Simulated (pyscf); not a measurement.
H₂N–SiH₂–OH + gallane (GaH₃) -> HO–SiH₂–NH–GaH₂ + hydrogen (H₂), a four-centre exchange (singlet surface; H–N, Ga–H broken, Ga–N, H–H formed). Optimised with ωB97X-D3(BJ)/def2-SVP in PySCF. Energies in eV from the separated reactants.

Small-basis levels: PySCF, no dispersion term, spherical d functions. 

Q: In single points HF/3-21G puts the saddle at 0.59 eV and the reaction energy at -1.24 eV. Should these be trusted to within a few kcal/mol? Compare with ωB97M-D3(BJ)/def2-TZVP.

A: ωB97M-D3(BJ)/def2-TZVP gives ΔE‡ = 0.67 eV and ΔE = -0.25 eV. HF/3-21G lies 0.08 eV under it in the barrier and 1.00 eV under it in the reaction energy, so on this step it does not hold to within 0.13 eV. ωB97M-D3(BJ)/def2-TZVP has limits of its own. On the reactant side the descent ends in an adduct with a Ga–N contact, 1.07 eV under the separated species and 1.59 eV under the saddle at ωB97X-D3(BJ)/def2-TZVP. What is counted as formed (Ga–N) is already present as a longer contact in the reactant adduct; forming that adduct is a step of its own. At the saddle there is also a short Ga–H contact that neither side keeps. At ωB97X-D3(BJ)/def2-TZVP the barrier from the zero used here is 0.52 eV. HO–SiH₂–NH–GaH₂ is closed into a four-membered ring by a dative Ga–O contact, which also brings Ga and Si close without a bond between them. One saddle was located; it need not be the lowest between these sides. In the def2 sets elements up to Kr have no core potential.
